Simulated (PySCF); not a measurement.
Gas-phase reaction: 2 AlH(CH3)2 + 2 C4H6 (cyclic) → 2 AlCH3 + 5 C2H4

Computed with PySCF and rigid-rotor harmonic-oscillator thermochemistry at 1 bar. † marks an energy on the PBE0/def2-TZVP geometry and frequencies; other levels use their own. 6-31G* has spherical d functions here. All species are closed-shell singlets. B3LYP is the form with VWN-RPA correlation. Methyl groups turn as free rotors in AlH(CH3)2. AlH(CH3)2, AlCH3: computed as isolated molecules; such fragments, hydroxides, amides, oligomers or adducts are transient or little studied in the gas. The harmonic model lacks anharmonicity and excited electronic states, which grow with temperature; levels with a mode under 35 cm⁻¹ are left out.

ΔH° and ΔS° at 298 K: B3LYP/def2-TZVP† 232 kJ, 429 J/K; BLYP/def2-TZVP† 183 kJ, 429 J/K; HF/6-31G* 231 kJ, 431 J/K; M06-2X/def2-TZVP† 301 kJ, 429 J/K; PBE/def2-SVP 364 kJ, 430 J/K; PBE0/def2-QZVP† 350 kJ, 429 J/K.

Problem. With the heat capacities included, give log10 K (1 bar) at 600, 1200, 1400, 2000, 2500 K from B3LYP/def2-TZVP†, BLYP/def2-TZVP†, HF/6-31G*, M06-2X/def2-TZVP†, PBE/def2-SVP, PBE0/def2-QZVP†.

Solution. 
```json
[
 {"T (K)": "600", "B3LYP/def2-TZVP†": "2.2", "BLYP/def2-TZVP†": "6.5", "HF/6-31G*": "2.4", "M06-2X/def2-TZVP†": "-3.8", "PBE/def2-SVP": "-9.2", "PBE0/def2-QZVP†": "-8.1"},
 {"T (K)": "1200", "B3LYP/def2-TZVP†": "11.8", "BLYP/def2-TZVP†": "14.0", "HF/6-31G*": "12.1", "M06-2X/def2-TZVP†": "8.8", "PBE/def2-SVP": "6.1", "PBE0/def2-QZVP†": "6.7"},
 {"T (K)": "1400", "B3LYP/def2-TZVP†": "13.1", "BLYP/def2-TZVP†": "14.9", "HF/6-31G*": "13.3", "M06-2X/def2-TZVP†": "10.5", "PBE/def2-SVP": "8.2", "PBE0/def2-QZVP†": "8.7"},
 {"T (K)": "2000", "B3LYP/def2-TZVP†": "15.2", "BLYP/def2-TZVP†": "16.5", "HF/6-31G*": "15.4", "M06-2X/def2-TZVP†": "13.4", "PBE/def2-SVP": "11.8", "PBE0/def2-QZVP†": "12.1"},
 {"T (K)": "2500", "B3LYP/def2-TZVP†": "16.0", "BLYP/def2-TZVP†": "17.1", "HF/6-31G*": "16.3", "M06-2X/def2-TZVP†": "14.6", "PBE/def2-SVP": "13.3", "PBE0/def2-QZVP†": "13.6"}
]
```
